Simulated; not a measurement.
The volume per atom in a series of structures, to be worked out from the printed lattice vectors and the number of atoms in each cell. All are hypothetical ordered cells with Ir on Ga sites of corundum-type Ga2O3.

Cell A: Ga5IrO9 (P-3), 30 atoms in the cell; this is a cell whose start was taken from, or built on, an entry of a structure database, and that this text hasn't matched to a measured one; spin state with PBE: run without spin, k-point mesh 8×8×3 on the run's own vectors.
```xyz
30
Lattice="5.1049 0.0000 0.0000 -2.5525 4.4210 0.0000 0.0000 0.0000 13.6996" Properties=species:S:1:pos:R:3 pbc="T T T"
Ga     0.0000     0.0000    11.7836
Ga     0.0000     2.9473    11.1180
Ga     2.5525     1.4737    13.3835
Ga     2.5525     1.4737     9.3585
Ga     2.5525     1.4737     2.5816
Ga     0.0000     0.0000     1.9160
Ga     0.0000     2.9473     4.3411
Ga     0.0000     2.9473     0.3161
Ga     0.0000     2.9473     7.1798
Ga     2.5525     1.4737     6.5198
Ir     0.0000     0.0000     8.9824
Ir     0.0000     0.0000     4.7172
O      3.3238     3.0357    10.3253
O     -0.7729     4.2840    12.5736
O      0.8140     1.3607    10.3253
O     -0.7711     1.6097    12.5736
O      3.5195     0.0246    10.3253
O      1.5440     2.9483    12.5736
O      3.3253     0.1370     1.1260
O     -0.7714     1.3853     3.3743
O      3.3236     2.8113     1.1260
O      1.7384     3.0603     3.3743
O      1.0084     1.4727     1.1260
O     -0.9670     4.3964     3.3743
O      0.7867     1.6345     5.7102
O      1.7657     2.7865     7.9894
O      0.7436     4.2851     5.7102
O      1.8089     0.1359     7.9894
O     -1.5303     2.9224     5.7102
O      4.0827     1.4986     7.9894
```

Cell B: Ga4Ir2O9 (P3), 30 atoms in the cell; this is a cell whose start was taken from, or built on, an entry of a structure database, and that this text hasn't matched to a measured one; spin state with PBE: run without spin, k-point mesh 8×8×3 on the run's own vectors.
```
CELL_PARAMETERS angstrom
      5.14438     0.00000     0.00000
     -2.57219     4.45517     0.00000
      0.00000     0.00000    13.77375
ATOMIC_POSITIONS crystal
  Ga 0.66667 0.33333 0.18442
  Ir 0.00000 0.00000 0.15345
  Ga 0.33333 0.66667 0.30803
  Ga 0.33333 0.66667 0.02740
  Ga 0.33333 0.66667 0.51630
  Ir 0.66667 0.33333 0.48180
  Ga 0.00000 0.00000 0.64963
  Ga 0.00000 0.00000 0.35777
  Ga 0.00000 0.00000 0.85680
  Ir 0.33333 0.66667 0.82157
  Ga 0.66667 0.33333 0.97718
  Ir 0.66667 0.33333 0.68249
  O  0.66032 0.03124 0.08194
  O  0.99496 0.30747 0.24961
  O  0.96876 0.62909 0.08194
  O  0.69253 0.68749 0.24961
  O  0.37091 0.33968 0.08194
  O  0.31251 0.00504 0.24961
  O  0.32549 0.36542 0.41264
  O  0.66648 0.64528 0.58073
  O  0.63458 0.96007 0.41264
  O  0.35472 0.02120 0.58073
  O  0.03993 0.67451 0.41264
  O  0.97880 0.33352 0.58073
  O  0.00099 0.70294 0.75055
  O  0.32998 0.97472 0.91893
  O  0.29706 0.29804 0.75055
  O  0.02528 0.35526 0.91893
  O  0.70196 0.99901 0.75055
  O  0.64474 0.67002 0.91893
```

Cell C: GaIrO3 (P3), 30 atoms in the cell; this is a cell whose start was taken from, or built on, an entry of a structure database, and that this text hasn't matched to a measured one; spin state with PBE: run without spin, k-point mesh 8×8×3 on the run's own vectors.
```
CELL_PARAMETERS angstrom
      5.17402     0.00000     0.00000
     -2.58701     4.48083     0.00000
      0.00000     0.00000    13.89616
ATOMIC_POSITIONS crystal
  Ga 0.00000 0.00000 0.19021
  Ir 0.33333 0.66667 0.14892
  Ir 0.66667 0.33333 0.32436
  Ir 0.66667 0.33333 0.00993
  Ga 0.66667 0.33333 0.53005
  Ga 0.00000 0.00000 0.48062
  Ga 0.33333 0.66667 0.63986
  Ir 0.33333 0.66667 0.35123
  Ir 0.33333 0.66667 0.84396
  Ga 0.66667 0.33333 0.80664
  Ir 0.00000 0.00000 0.98553
  Ga 0.00000 0.00000 0.68887
  O  0.99324 0.69893 0.08462
  O  0.32990 0.96838 0.25156
  O  0.30107 0.29431 0.08462
  O  0.03162 0.36152 0.25156
  O  0.70569 0.00676 0.08462
  O  0.63848 0.67010 0.25156
  O  0.66973 0.03413 0.42378
  O  0.00182 0.30276 0.58455
  O  0.96587 0.63560 0.42378
  O  0.69724 0.69906 0.58455
  O  0.36440 0.33027 0.42378
  O  0.30094 0.99818 0.58455
  O  0.33512 0.35863 0.74484
  O  0.67023 0.63502 0.91058
  O  0.64137 0.97648 0.74484
  O  0.36498 0.03521 0.91058
  O  0.02352 0.66488 0.74484
  O  0.96479 0.32977 0.91058
```

Cell D: Ga2Ir4O9 (P3), 30 atoms in the cell; this is a cell whose start was taken from, or built on, an entry of a structure database, and that this text hasn't matched to a measured one; spin state with PBE: run without spin, k-point mesh 8×8×3 on the run's own vectors.
```xyz
30
Lattice="5.2077 0.0000 0.0000 -2.6039 4.5100 0.0000 0.0000 0.0000 13.9525" Properties=species:S:1:pos:R:3 pbc="T T T"
Ir     2.6039     1.5033     2.5903
Ga     0.0000     0.0000     2.1047
Ir     0.0000     3.0067     4.4763
Ir     0.0000     3.0067     0.2505
Ga     0.0000     3.0067     7.2397
Ir     2.6039     1.5033     6.7265
Ga     0.0000     0.0000     8.9373
Ga     0.0000     0.0000     4.9108
Ir     0.0000     0.0000    11.8058
Ir     0.0000     3.0067    11.3870
Ir     2.6039     1.5033    13.7411
Ir     2.6039     1.5033     9.5210
O      3.4253     0.1585     1.2140
O      4.4415     1.3430     3.5187
O      3.3578     2.8872     1.2140
O      1.8239     3.1749     3.5187
O      1.0284     1.4644     1.2140
O      1.5462    -0.0079     3.5187
O      0.7481     1.6123     5.8271
O      1.7855     2.8962     8.1105
O      0.8335     4.3518     5.8271
O      1.8068     0.0982     8.1105
O     -1.5817     3.0560     5.8271
O      4.2193     1.5156     8.1105
O     -1.8214     3.1778    10.4062
O     -0.7763     4.3610    12.7892
O      0.7625     1.3438    10.4062
O     -0.7847     1.6573    12.7892
O      3.6627    -0.0115    10.4062
O      1.5610     3.0018    12.7892
```

Cell E: GaIr5O9 (P3), 30 atoms in the cell; this is a cell whose start was taken from, or built on, an entry of a structure database, and that this text hasn't matched to a measured one; spin state with PBE: run without spin, k-point mesh 8×8×3 on the run's own vectors.
```
CELL_PARAMETERS angstrom
      5.24129     0.00000     0.00000
     -2.62064     4.53909     0.00000
      0.00000     0.00000    13.98215
ATOMIC_POSITIONS crystal
  Ga 0.00000 0.00000 0.19141
  Ir 0.33333 0.66667 0.15146
  Ir 0.66667 0.33333 0.31380
  Ir 0.66667 0.33333 0.01799
  Ir 0.66667 0.33333 0.51380
  Ir 0.00000 0.00000 0.48093
  Ir 0.33333 0.66667 0.64827
  Ga 0.33333 0.66667 0.35150
  Ir 0.33333 0.66667 0.85124
  Ir 0.66667 0.33333 0.81688
  Ir 0.00000 0.00000 0.98818
  Ir 0.00000 0.00000 0.68285
  O  0.99662 0.70082 0.08703
  O  0.32389 0.96275 0.24967
  O  0.29918 0.29580 0.08703
  O  0.03725 0.36114 0.24967
  O  0.70420 0.00338 0.08703
  O  0.63886 0.67611 0.24967
  O  0.65728 0.02647 0.41197
  O  0.99657 0.29713 0.58076
  O  0.97353 0.63082 0.41197
  O  0.70287 0.69944 0.58076
  O  0.36918 0.34272 0.41197
  O  0.30056 0.00343 0.58076
  O  0.33266 0.36844 0.74949
  O  0.66739 0.63274 0.91830
  O  0.63156 0.96423 0.74949
  O  0.36726 0.03465 0.91830
  O  0.03577 0.66734 0.74949
  O  0.96535 0.33261 0.91830
```

Computed with an electronic-structure code (plane waves, PAW), the program's default PAW set. The closing PBE runs include D3(BJ) dispersion; the first relaxation on the coarser mesh is without it. Each column's cells are at rest at that level. Cells are local rest points, mostly with their start's symmetry. No Hubbard U is applied. Larger cells are relaxed from a start prepared with the learned potential CHGNet, on a coarser mesh till forces fall under 0.03 eV/Å, which some starts already meet. The meshes named are those of the closing points.

Values (Å³):

```
system    PBE
------  -----
A       10.31
B       10.52
C       10.74
D       10.92
E       11.09
```

With PBE the value is lowest for A and highest for E.

The program is an electronic-structure code.
